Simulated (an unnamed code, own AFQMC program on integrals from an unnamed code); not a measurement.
## C3H10GaN, singlet, reference energies and how methods fare

```yaml
atoms:
  - { symbol: C, position_ang: [1.1463, -0.4262, 1.8442] }
  - { symbol: C, position_ang: [1.3218, 0.2450, 0.4838] }
  - { symbol: Ga, position_ang: [-0.2917, 0.2655, -0.6630] }
  - { symbol: C, position_ang: [-1.7570, -1.0507, -0.6087] }
  - { symbol: N, position_ang: [-0.4320, 1.6146, -1.8791] }
  - { symbol: H, position_ang: [2.0838, -0.4439, 2.4256] }
  - { symbol: H, position_ang: [0.8096, -1.4711, 1.7461] }
  - { symbol: H, position_ang: [0.3957, 0.0906, 2.4643] }
  - { symbol: H, position_ang: [2.1138, -0.2681, -0.0918] }
  - { symbol: H, position_ang: [1.6772, 1.2830, 0.6025] }
  - { symbol: H, position_ang: [-2.2357, -1.0549, 0.3837] }
  - { symbol: H, position_ang: [-1.3745, -2.0686, -0.7861] }
  - { symbol: H, position_ang: [-2.5302, -0.8377, -1.3617] }
  - { symbol: H, position_ang: [0.2485, 2.3556, -1.9958] }
  - { symbol: H, position_ang: [-1.1974, 1.7163, -2.5347] }
```

Geometry: a PBE0/def2-SVP stationary point, not shown to be a minimum. Basis def2-SVP. Noble-gas cores (and the filled d shells of Ga–Kr and In–Xe) are frozen. The unnamed code and our own AFQMC program on the same integrals; the CISD trial comes from CCSD amplitudes, and released means the phaseless constraint is let go. Uncertainties: one standard error, sampling alone. No spin–orbit coupling.

Best estimates are CCSD(T) at the basis-set limit (def2-TZVPP/QZVPP) plus the step from CCSD(T) to the highest rung at hand in def2-SVP, named in the table (released AFQMC can keep some 10 meV of bias). Fragments are relaxed and keep their bonds. No zero-point, core-correlation or spin–orbit terms, no scalar relativity below Rb. Where CCSD(T) in the larger sets was too dear, only MP2 was extrapolated. Other levels are in def2-SVP, the functionals in def2-TZVP; a dash marks a level that is missing or breaks spin symmetry for a member.

Cautions: inner d shell frozen; no relativity below Rb; no spin-orbit coupling; C₃H₁₀GaN (singlet): the released value is read at 0.90 1/Eh with a noise of 18 meV, more than in the cases checked (meV from the phaseless value at times in 1/Eh: -11 ± 17 at 0.21, 8 ± 13 at 0.42, 14 ± 18 at 0.63, 9 ± 18 at 0.90); CH₅GaN (doublet): the released value is read at 1.50 1/Eh (meV from the phaseless value at times in 1/Eh: -6 ± 4 at 0.24, -1 ± 4 at 0.51, -8 ± 4 at 0.99, -8 ± 7 at 1.50).

```
                                   process  B3LYP (eV)
Ga3–C2 → CH5GaN (doublet) + C2H5 (doublet)        2.90
                             to free atoms       55.36
```

Task: From these values, estimate the best estimates.

Result: 
```
                                   process  best estimate (eV)    highest rung
Ga3–C2 → CH5GaN (doublet) + C2H5 (doublet)         3.23 ± 0.02  released AFQMC
                             to free atoms        55.96 ± 0.02  released AFQMC
```

Errors against the best estimates in eV, in the same order:

| level | error, 1 | error, 2 |
| --- | --- | --- |
| MP2 | -0.02 | -2.61 |
| CCSD(T) | -0.13 | -2.79 |
| CCSD(T)/CBS | 0.00 | -0.04 |
| PBE | -0.19 | 0.37 |
| r2SCAN | -0.29 | -0.17 |
| PBE0 | -0.17 | -0.26 |
| B3LYP | -0.33 | -0.60 |
| wB97M-V | 0.04 | -0.09 |
| B2PLYP | -0.18 | -0.99 |

Cost at the first geometry (cards were shared with other jobs): PBE0/def2-SVP, 8 s on 1 thread of AMD EPYC 7R13 Processor (Zen 3) (shared host); RCCSD(T)/def2-SVP, 2 s on 1 × NVIDIA H100 80GB HBM3 with 1 thread of AMD EPYC 7R13 Processor (Zen 3) (shared host).

Best estimates are given only where the step beyond CCSD(T) is under 0.3 eV and no member's determinant is very poor (T1 over 0.05, or 0.07 for open shells, ⟨S²⟩ too high by 0.3, two states mixed), so the hardest cases are missing from such tables.

The functionals ran in a triple-zeta set and keep a basis error of their own, a few kJ/mol for each bond in atomization energies and more for double hybrids, so close places among them and the extrapolated levels can swap.

Each member of a difference takes its own highest rung, so a best estimate needn't equal the limit plus the step of one row. Released energies are given only where the last usable release times agree within the noise; a slower fall can still hide under it.
